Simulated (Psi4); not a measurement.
**CH4NO (SMILES CN[O]) at UTPSS/aug-cc-pVDZ**

What is the vertical ionisation energy of CH4NO at UTPSS/aug-cc-pVDZ? 

The calculation is run with Psi4 1.11.

1 further run of the same task is left out (set aside as unsound or not needed).

## (1) Starting point

CH4NO has 7 atoms, charge 0, and is taken as a doublet. As SMILES, `CN[O]`. The coordinates come from a GFN2-xTB relaxation.

Bond lengths: C1–N2 1.433 Å, N2–O3 1.274 Å, C1–H4 1.096 Å, C1–H5 1.089 Å, C1–H6 1.091 Å, N2–H7 1.020 Å. Angles: C1–N2–O3 122.3°, C1–N2–H7 117.9°, O3–N2–H7 117.6°, N2–C1–H4 111.4°, N2–C1–H5 108.2°, N2–C1–H6 109.7°, H4–C1–H5 108.8°, H4–C1–H6 108.6°, H5–C1–H6 110.1°.

## (2) Energy and gradient at UTPSS/aug-cc-pVDZ

Contents of ch4no.json:

```json
{
  "schema_name": "qcschema_input",
  "schema_version": 1,
  "molecule": {
    "schema_name": "qcschema_molecule",
    "schema_version": 2,
    "symbols": ["C", "N", "O", "H", "H", "H", "H"],
    "geometry": [0.61438776, 0.59292047, -0.81152399, -0.62712451, -0.89438848, 1.08011076, -2.84711807, -1.77547328, 0.77376726, 0.42197584, 2.61904703, -0.42715369, -0.25433824, 0.17721852, -2.62925155, 2.62050211, 0.11924172, -0.86114819, 0.07171511, -0.83858487, 2.8751994],
    "molecular_charge": 0,
    "molecular_multiplicity": 2,
    "fix_symmetry": "c1",
    "fix_com": true,
    "fix_orientation": true
  },
  "driver": "gradient",
  "model": {
    "method": "tpss",
    "basis": "aug-cc-pVDZ"
  },
  "keywords": {
    "reference": "uks",
    "puream": true,
    "e_convergence": 1e-09,
    "d_convergence": 1e-08,
    "scf_type": "pk",
    "dft_radial_points": 99,
    "dft_spherical_points": 590,
    "maxiter": 200,
    "scf_properties": ["DIPOLE", "MULLIKEN_CHARGES", "QUADRUPOLE"]
  }
}
```

The run is started by

```sh
$ psi4 --qcschema ch4no.json -n 1 --memory 1600MB
```

stdout (excerpt; [...] marks lines left out):

```text
[...]
  Running in c1 symmetry.
[...]
  Nuclear repulsion =   76.794418491726560
[...]
  Multiplicity = 2
[...]
  Nalpha       = 13
  Nbeta        = 12
[...]
    Number of basis functions: 105
[...]
   @UKS iter   1:  -170.16050097577073   -1.81210e-01   7.30626e-03 ADIIS/DIIS
[...]
   @UKS iter  13:  -170.45946727181695   -9.66338e-12   9.32769e-09 DIIS
[...]
   @S^2 Observed:                7.532406711E-01
[...]
    Orbital Energies [Eh]
    ---------------------
    Alpha Occupied:
       1A    -18.912856     2A    -14.210812     3A    -10.043625
       4A     -1.032566     5A     -0.777836     6A     -0.629532
       7A     -0.488554     8A     -0.440748     9A     -0.430698
      10A     -0.375527    11A     -0.349516    12A     -0.225289
      13A     -0.164048
    Alpha Virtual:
      14A     -0.021642    15A     -0.002126    16A      0.015736
      17A      0.027237    18A      0.053179    19A      0.056476
      20A      0.087338    21A      0.090879    22A      0.095296
      23A      0.105086    24A      0.106631    25A      0.132709
[...]
  @UKS Final Energy:  -170.45946727181695
   => Energetics <=
    Nuclear Repulsion Energy =             76.7944184917265602
    One-Electron Energy =                -383.3167438667481974
    Two-Electron Energy =                 158.4729382922220111
    DFT Exchange-Correlation Energy =     -22.4100801890173109
    Empirical Dispersion Energy =           0.0000000000000000
    VV10 Nonlocal Energy =                  0.0000000000000000
    Total Energy =                       -170.4594672718169477
[...]
 Multipole Moments:
 ------------------------------------------------------------------------------------
     Multipole            Electronic (a.u.)      Nuclear  (a.u.)        Total (a.u.)
 ------------------------------------------------------------------------------------
 L = 1.  Multiply by 2.5417464519 to convert [e a0] to [Debye]
 Dipole X            :         21.7400217          -20.6206348            1.1193869
 Dipole Y            :         15.4521866          -14.8300604            0.6221263
 Dipole Z            :         -7.7505108            7.8394154            0.0889046
 Magnitude           :                                                    1.2837337
 L = 2.  Multiply by 1.3450342976 to convert [e a0^2] to [Debye ang]
 Quadrupole XX       :        -94.0822030           76.9814063          -17.1007967
 Quadrupole XY       :        -49.8516789           47.8642406           -1.9874383
[...]
  Mulliken Charges: (a.u.)
   Center  Symbol    Alpha    Beta     Spin     Total
       1     C     2.49521  2.55091 -0.05571  0.95388
       2     N     3.60711  3.12907  0.47804  0.26382
       3     O     4.58747  4.05158  0.53589 -0.63905
       4     H     0.59429  0.54738  0.04691 -0.14168
       5     H     0.60266  0.60314 -0.00048 -0.20580
       6     H     0.60088  0.58421  0.01667 -0.18509
       7     H     0.51238  0.53371 -0.02132 -0.04609
   Total alpha = 13.00000, Total beta = 12.00000, Total charge = -0.00000
[...]
  -Total Gradient:
     Atom            X                  Y                   Z
    ------   -----------------  -----------------  -----------------
       1       -0.003960078980    -0.007367535382     0.008885588027
       2       -0.006147203343     0.004687702957    -0.008051531596
       3        0.016137852041     0.005167047732     0.002272634296
       4        0.000894018017    -0.007125911893    -0.001005090733
       5        0.002473421810     0.002383241585     0.004876242297
       6       -0.007451143254     0.001434163682     0.000443882493
       7       -0.001943726579     0.000819369909    -0.007422182977
[...]
```

The result, in JSON:

```text
{
 "driver": "gradient",
 "model": {
  "method": "tpss",
  "basis": "aug-cc-pVDZ"
 },
 "success": true,
 "return_result": [-0.0039600789798194605, -0.007367535382158702, 0.00888558802702883, -0.006147203343203969, 0.00468770295689571, -0.008051531596484349, 0.0161378520413758, 0.005167047731877622, 0.002272634296098093, 0.0008940180173751637, -0.0071259118931912835, -0.0010050907333138126, 0.0024734218103606292, 0.0023832415850015554, 0.004876242296851713, -0.007451143253718789, 0.001434163682141984, 0.0004438824927761563, -0.0019437265788440905, 0.0008193699089689291, -0.007422182977273928],
 "properties": {
  "calcinfo_nbasis": 105,
  "calcinfo_nmo": 105,
  "calcinfo_nalpha": 13,
  "calcinfo_nbeta": 12,
  "calcinfo_natom": 7,
  "nuclear_repulsion_energy": 76.79441849172656,
  "return_energy": -170.45946727181695,
  "return_gradient": [-0.0039600789798194605, -0.007367535382158702, 0.00888558802702883, -0.006147203343203969, 0.00468770295689571, -0.008051531596484349, 0.0161378520413758, 0.005167047731877622, 0.002272634296098093, 0.0008940180173751637, -0.0071259118931912835, -0.0010050907333138126, 0.0024734218103606292, 0.0023832415850015554, 0.004876242296851713, -0.007451143253718789, 0.001434163682141984, 0.0004438824927761563, -0.0019437265788440905, 0.0008193699089689291, -0.007422182977273928],
  "scf_one_electron_energy": -383.3167438667482,
  "scf_two_electron_energy": 158.472938292222,
  "scf_xc_energy": -22.41008018901731,
  "scf_dipole_moment": [1.119386904084024, 0.6221262611780709, 0.08890459976019827],
  "scf_total_energy": -170.45946727181695,
  "scf_total_gradient": [-0.0039600789798194605, -0.007367535382158702, 0.00888558802702883, -0.006147203343203969, 0.00468770295689571, -0.008051531596484349, 0.0161378520413758, 0.005167047731877622, 0.002272634296098093, 0.0008940180173751637, -0.0071259118931912835, -0.0010050907333138126, 0.0024734218103606292, 0.0023832415850015554, 0.004876242296851713, -0.007451143253718789, 0.001434163682141984, 0.0004438824927761563, -0.0019437265788440905, 0.0008193699089689291, -0.007422182977273928],
  "scf_iterations": 13
 }
}
```

Run time: 68 s. Hardware: 1 thread of Intel Xeon 6975P-C (Granite Rapids), shared host; peak memory 0.69 GiB.

## (3) The singlet cation: the energy at TPSS/aug-cc-pVDZ

Contents of job.inp:

```
memory 1600 mb

molecule {
  1 1
  C
  N 1 1.432861
  O 2 1.274266 1 122.33132
  H 1 1.096042 2 111.41292 3 97.35046
  H 1 1.088566 4 108.8102 2 119.23538
  H 1 1.091097 5 110.07167 4 -118.94079
  H 2 1.019794 3 117.60765 1 163.09491
  symmetry c1
}

set puream true
set e_convergence 1e-09
set d_convergence 1e-08
set scf_type pk
set dft_radial_points 99
set dft_spherical_points 590

E, wfn = energy("tpss/aug-cc-pVDZ", return_wfn=True)
print_variables()
```

The run is started by

```sh
$ psi4 job.inp job.out -n 1
```

job.out (excerpt; [...] marks lines left out):

```text
[...]
  Running in c1 symmetry.
[...]
  Nuclear repulsion =   76.794420630842950
[...]
  Multiplicity = 1
[...]
  Nalpha       = 12
  Nbeta        = 12
[...]
    Number of basis functions: 105
[...]
   @RKS iter   1:  -169.95227740032303    2.70136e-02   5.94103e-03 DIIS/ADIIS
[...]
   @RKS iter  12:  -170.14641057679935   -1.25056e-12   1.38923e-09 DIIS
[...]
    Orbital Energies [Eh]
    ---------------------
    Doubly Occupied:
       1A    -19.283088     2A    -14.588828     3A    -10.304148
       4A     -1.369742     5A     -1.086357     6A     -0.919891
       7A     -0.788233     8A     -0.739483     9A     -0.731327
      10A     -0.631662    11A     -0.625784    12A     -0.544532
[...]
  @RKS Final Energy:  -170.14641057679935
   => Energetics <=
    Nuclear Repulsion Energy =             76.7944206308429500
    One-Electron Energy =                -375.5588749793913053
    Two-Electron Energy =                 150.6343453004938056
    DFT Exchange-Correlation Energy =     -22.0163015287447656
    Empirical Dispersion Energy =           0.0000000000000000
    VV10 Nonlocal Energy =                  0.0000000000000000
    Total Energy =                       -170.1464105767993544
[...]
 Multipole Moments:
 ------------------------------------------------------------------------------------
     Multipole            Electronic (a.u.)      Nuclear  (a.u.)        Total (a.u.)
 ------------------------------------------------------------------------------------
 L = 1.  Multiply by 2.5417464519 to convert [e a0] to [Debye]
 Dipole X            :          0.0377234           -0.2186927           -0.1809693
 Dipole Y            :         -0.9738566            2.1242303            1.1503737
 Dipole Z            :          2.9432051           -3.6993371           -0.7561320
 Magnitude           :                                                    1.3884686
[...]
```

Run time: 37 s. Hardware: 1 thread of Intel Xeon 6975P-C (Granite Rapids), shared host; peak memory 0.69 GiB.

## (4) Summary of results

At UTPSS/aug-cc-pVDZ:

```
                                          quantity          value
                       doublet CH4NO: total energy  -170.45947 Eh
                      doublet CH4NO: dipole moment         3.26 D
 doublet CH4NO: HOMO energy (highest over α and β)       -4.46 eV
  doublet CH4NO: LUMO energy (lowest over α and β)       -2.50 eV
                               doublet CH4NO: ⟨S²⟩          0.753
           doublet CH4NO: largest force on an atom     0.879 eV/Å
                      singlet cation: total energy  -170.14641 Eh
                       singlet cation: HOMO energy      -14.82 eV
                       singlet cation: LUMO energy      -12.57 eV
                     singlet cation: HOMO–LUMO gap        2.24 eV
vertical ionisation energy (to the singlet cation)       8.519 eV
```

In words: The vertical ionisation energy comes to 8.52 eV (196 kcal/mol). The largest force (doublet CH4NO) is 0.88 eV/Å: the shape isn't a stationary point for this species at this level. Only the singlet of the ionised species was computed; a triplet could lie lower. Mulliken charges (doublet CH4NO) run from -0.64 on O3 to +0.95 on C1; in a basis this large or diffuse they mean little.
